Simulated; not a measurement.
We consider bcc Ta, described by HSE06 (PAW).

Settings: plane-wave cutoff 520 eV, 14×14×14 k mesh, Fermi–Dirac smearing of the program's default width, scalar-relativistic PAW data made under PBE.

Computed at the level's own relaxed cell.

Hill averages of the elastic tensor: K = 201.9 GPa, G = 70.2 GPa. Volume 18.066 Å³/atom, mean atomic mass 180.948 u.

Q: Work out the density, the sound velocities of a polycrystal and the elastic Debye temperature at this level.

A: ρ = 1.66054 × 180.948/18.066 = 16.632 g/cm³. v_l = √[(K + 4G/3)/ρ] = 4.215 km/s and v_t = √(G/ρ) = 2.054 km/s. The mean follows from 3/v_m³ = 1/v_l³ + 2/v_t³: v_m = 2.308 km/s. Θ_D = (ħ/k_B) v_m (6π²/V)^(1/3) = 76.38 K Å s/km × 2.308 × 1.4855 Å⁻¹ = 262 K, counting all atoms of the cell.

Note: hybrids on metals are sensitive to the k mesh; shear constants of such metals converge slowly with the k mesh.
